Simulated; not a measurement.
# Surface energy of the (100) face (lowest termination tried) of rock-salt YN at several levels of theory

No measured value is used here.

```json
[
 {"level (code)": "PBE", "value (J/m²)": "(withheld)"},
 {"level (code)": "PBEsol", "value (J/m²)": "1.12"},
 {"level (code)": "r²SCAN", "value (J/m²)": "1.13"}
]
```

Question: What belongs in the gaps?

Answer: 
- PBE, value (J/m²): 0.98

Computed faces are unreconstructed. Each level is taken at its own relaxed cell. The program's density-functional and Hartree–Fock values are scalar-relativistic unless marked +SOC, with PAW data made under PBE.
